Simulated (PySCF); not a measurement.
# triplet C2H2O: UMP2/def2-SVP

Aim: a single-point energy of triplet C2H2O. The job is set up through a Python script.

Program for the calculation: PySCF 2.14.0.

3 further runs of the same task are left out: 3 set aside as unsound or not needed.

### Step 1. The system as given

C2H2O: 5 atoms, total charge 0, spin state triplet. SMILES of the parent species: `C1=CO1`. The shape is that of a PBE0-D4/def2-TZVP optimisation. That shape belongs to the parent species and isn't relaxed for this state.

Bond lengths: C1–C2 1.260 Å, C1–O3 1.481 Å, C2–O3 1.480 Å, C1–H4 1.071 Å, C2–H5 1.071 Å. Angles: C1–C2–O3 64.8°, C2–C1–O3 64.8°, C1–O3–C2 50.4°, C1–C2–H5 162.0°, O3–C2–H5 133.2°, C2–C1–H4 162.0°, O3–C1–H4 133.2°.

### Step 2. A single-point energy at UMP2/def2-SVP

calc.py

```python
from pyscf import gto, mp

mol = gto.M(
    atom='''
C       -0.550820      -0.179980      -0.281690
C        0.460490       0.413850       0.178260
O        0.401180      -1.038480       0.459010
H       -1.479160      -0.375050      -0.779730
H        1.168330       1.179640       0.424140
''',
    verbose=4,
    max_memory=1860,
    spin=2,
    basis='def2-svp',
)

mf = mol.UHF()
mf.conv_tol = 1e-10
mf.kernel()
if not mf.converged:
    mf = mf.newton().run(mf.mo_coeff, mf.mo_occ)

pt = mp.MP2(mf, frozen=3).run()
etot = pt.e_tot
print('E = %.10f Eh' % etot)
```

Run with:

```console
$ OMP_NUM_THREADS=1 python calc.py
```

What it wrote:

```text
PySCF version 2.14.0

[... 40 lines left out ...]
WARN: HOMO 0.0741847002326592 >= LUMO -0.186886601977317
[... 66 lines left out ...]
converged SCF energy = -151.389832273513  <S^2> = 2.0262573  2S+1 = 3.0174541
[... 1 line left out ...]
******** <class 'pyscf.mp.ump2.UMP2'> ********
nocc = (np.int64(9), np.int64(7)), nmo = (49, 49)
frozen orbitals 3
E(UMP2) = -151.80695060656  E_corr = -0.417118333047651
E(SCS-UMP2) = -151.793706547119  E_corr = -0.403874273606028
E_corr(same-spin) = -0.111539683905177
E_corr(oppo-spin) = -0.305578649142474
E = -151.8069506066 Eh
```

Wall time 1.6 s (1 thread of Arm Neoverse N1, shared host); peak memory 0.13 GiB.

### Step 3. Summary of results

Level: UMP2/def2-SVP, 3 core orbitals frozen.

```
                                                  quantity          value
                                              total energy  -151.80695 Eh
                      dipole moment (Hartree–Fock density)         2.19 D
HOMO energy (Hartree–Fock orbitals) (highest over α and β)       -7.02 eV
 LUMO energy (Hartree–Fock orbitals) (lowest over α and β)        2.23 eV
               correlation energy (3 core orbitals frozen)     -417.1 mEh
                         ⟨S²⟩ of the reference determinant          2.026
```

Mulliken charges of the mean-field density run from -0.39 on O3 to +0.10 on H4; they depend strongly on the basis.
